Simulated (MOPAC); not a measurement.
# C2H4N2O (SMILES N=C=C(N)O) at AM1

We compute a geometry optimisation of C2H4N2O. 

Program for the calculation: MOPAC 23.2.5.

3 further runs of the same task are left out: 3 set aside as unsound or not needed.

## 1. The structure to begin with

The species is C2H4N2O (9 atoms), meant as a singlet with charge 0. As SMILES, `N=C=C(N)O`. All atoms were displaced at random from a relaxed shape. The run starts from this shape.

Bond lengths: N1–C2 1.228 Å, C2–C3 1.316 Å, C3–N4 1.381 Å, C3–O5 1.383 Å, N1–H6 1.011 Å, N4–H7 0.980 Å, N4–H8 1.020 Å, O5–H9 0.977 Å. Angles: N1–C2–C3 172.3°, C2–C3–N4 123.9°, C2–C3–O5 122.1°, N4–C3–O5 113.6°, C2–N1–H6 115.0°, C3–N4–H7 113.9°, C3–N4–H8 111.5°, C3–O5–H9 107.4°, H7–N4–H8 112.5°.

## 2. A structure relaxation at AM1

Input file c2h4n2o.mop:

```
AM1 PRECISE MULLIK DISP GNORM=0.01 EF CYCLES=300 AUX(PRECISION=9) THREADS=1
optimise of C2H4N2O

N      0.049937 1     2.074606 1    -0.521070 1
C     -0.040298 1     0.913465 1    -0.130204 1
C      0.038690 1    -0.336013 1     0.275753 1
N     -0.110012 1    -1.428051 1    -0.556951 1
O      0.117790 1    -0.668960 1     1.615241 1
H     -0.832059 1     2.533429 1    -0.705839 1
H     -0.466067 1    -1.206148 1    -1.442609 1
H      0.747003 1    -1.978590 1    -0.608372 1
H      0.608418 1     0.045426 1     2.065814 1
```

On the command line:

```console
$ mopac c2h4n2o.mop
```

c2h4n2o.out:

```text
MOPAC v23.2.5
AM1 CALCULATION RESULTS
[...]
 *  GNORM      - EXIT WHEN GRADIENT NORM DROPS BELOW 0.010
[...]
           Empirical Formula: C2 H4 N2 O  =     9 atoms
      MOLECULAR POINT GROUP   :   C1
[...]
 CYCLE:     1 TIME:   0.004 TIME LEFT:  2.00D  GRAD.:    69.854 HEAT:  9.541741
[...]
 CYCLE:    99 TIME:   0.000 TIME LEFT:  2.00D  GRAD.:     0.009 HEAT:  4.396541
[...]
     SCF FIELD WAS ACHIEVED
[...]
                              SUM =          4.39654 KCAL/MOL = FINAL HEAT OF FORMATION
          TOTAL ENERGY            =      -1044.18307 EV
          ELECTRONIC ENERGY       =      -3075.44120 EV
          CORE-CORE REPULSION     =       2031.25813 EV
          COSMO AREA              =        106.49 SQUARE ANGSTROMS
          COSMO VOLUME            =         88.03 CUBIC ANGSTROMS
          GRADIENT NORM           =          0.00912          =       0.00304 PER ATOM
          IONIZATION POTENTIAL    =          8.510172 EV
          HOMO LUMO ENERGIES (EV) =         -8.510  0.688
          NO. OF FILLED LEVELS    =         14
          MOLECULAR WEIGHT        =         72.0664         POINT GROUP:  C1
[...]
                             CARTESIAN COORDINATES
   1    N        0.023482556     2.127130177    -0.563228361
   2    C       -0.036176785     0.960643698    -0.160308924
   3    C        0.056112711    -0.303648147     0.249534015
   4    N       -0.232671462    -1.435138312    -0.542613624
   5    O        0.482376703    -0.567226397     1.548794178
   6    H       -0.826288106     2.662920489    -0.543042433
   7    H        0.001264409    -1.284565998    -1.503378475
   8    H        0.226373919    -2.249526216    -0.182606030
   9    H       -0.315144346    -0.584012979     2.100906868
           Empirical Formula: C2 H4 N2 O  =     9 atoms
      MOLECULAR POINT GROUP   :   C1
[...]
              NET ATOMIC CHARGES AND DIPOLE CONTRIBUTIONS
  ATOM NO.   TYPE          CHARGE      No. of ELECS.   s-Pop       p-Pop
    1          N          -0.113944        5.1139     1.68277     3.43118
    2          C          -0.132758        4.1328     1.23264     2.90012
    3          C           0.064362        3.9356     1.16691     2.76873
    4          N          -0.298428        5.2984     1.56228     3.73615
    5          O          -0.257934        6.2579     1.86830     4.38963
    6          H           0.162551        0.8374     0.83745
    7          H           0.176627        0.8234     0.82337
    8          H           0.180911        0.8191     0.81909
    9          H           0.218615        0.7814     0.78139
 DIPOLE           X         Y         Z       TOTAL
 POINT-CHG.    -1.015    -0.689    -0.305     1.264
 HYBRID        -0.411    -0.157     0.234     0.498
 SUM           -1.425    -0.846    -0.071     1.659
[...]
 * JOB ENDED NORMALLY *
[...]
```

It took 0.28 s on 1 thread of Arm Neoverse N1, shared host.

Step by step:

| step | energy from the first frame kept (eV) | largest force (eV/Å) |
| --- | --- | --- |
| 0 | 0.0000 | 2.2252 |
| 4 | -0.0692 | 0.5046 |
| 8 | -0.0775 | 0.3951 |
| 12 | -0.0949 | 0.2171 |
| 16 | -0.1307 | 0.1958 |
| 20 | -0.1594 | 0.3583 |
| 24 | -0.1866 | 0.4110 |
| 28 | -0.2011 | 0.1276 |
| 32 | -0.2084 | 0.1089 |
| 36 | -0.2128 | 0.0523 |
| 40 | -0.2137 | 0.0314 |
| 44 | -0.2148 | 0.0304 |
| 48 | -0.2150 | 0.0214 |
| 52 | -0.2151 | 0.0276 |
| 56 | -0.2167 | 0.0448 |
| 60 | -0.2182 | 0.1423 |
| 64 | -0.2188 | 0.0540 |
| 68 | -0.2191 | 0.0384 |
| 72 | -0.2203 | 0.1451 |
| 76 | -0.2212 | 0.0991 |
| 80 | -0.2222 | 0.0166 |
| 84 | -0.2229 | 0.0869 |
| 88 | -0.2231 | 0.0126 |
| 92 | -0.2231 | 0.0011 |
| 96 | -0.2231 | 0.0007 |
| 98 | -0.2231 | 0.0003 |

After the run. Bond lengths: N1–C2 1.236 Å, C2–C3 1.332 Å, C3–N4 1.411 Å, C3–O5 1.393 Å, N1–H6 1.005 Å, N4–H7 1.000 Å, N4–H8 1.002 Å, O5–H9 0.970 Å. Angles: N1–C2–C3 173.2°, C2–C3–N4 125.0°, C2–C3–O5 119.2°, N4–C3–O5 115.8°, C2–N1–H6 117.1°, C3–N4–H7 111.8°, C3–N4–H8 110.9°, C3–O5–H9 106.4°, H7–N4–H8 111.1°.

## 3. What came out

Level: AM1.

| quantity | value |
| --- | --- |
| total energy at the end | -38.37302 Eh |
| dipole moment | 1.66 D |
| HOMO energy | -8.51 eV |
| LUMO energy | 0.69 eV |
| HOMO–LUMO gap | 9.20 eV |
| heat of formation | 4.4 kcal/mol |

In words: At the final geometry: Bond lengths: N1–C2 1.236 Å, C2–C3 1.332 Å, C3–N4 1.411 Å, C3–O5 1.393 Å, N1–H6 1.005 Å, N4–H7 1.000 Å, N4–H8 1.002 Å, O5–H9 0.970 Å. Angles: N1–C2–C3 173.2°, C2–C3–N4 125.0°, C2–C3–O5 119.2°, N4–C3–O5 115.8°, C2–N1–H6 117.1°, C3–N4–H7 111.8°, C3–N4–H8 110.9°, C3–O5–H9 106.4°, H7–N4–H8 111.1°. The optimisation took 98 steps and changed the energy by -0.223 eV. Mulliken charges run from -0.42 on N4 to +0.26 on H9.
